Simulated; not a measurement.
# Anatase TiO₂ (metastable phase)

Level of theory: PBE (PAW).

Run with plane-wave cutoff 500 eV, 8×8×1 k mesh (along the axes of the cell as run), gaussian smearing 0.02 eV, scalar-relativistic PAW data made under PBE.

Cell: relaxed at this level.

| Item | Result |
|---|---|
| surface energy of the (101) face | 0.45 J/m² |
| ionisation potential of the slab | 7.41 eV |

The slab of 24 atoms is relaxed and unreconstructed.

The computed numbers hold no vibrational or temperature effects.

Cost on a shared machine: very roughly 15 core-minutes.
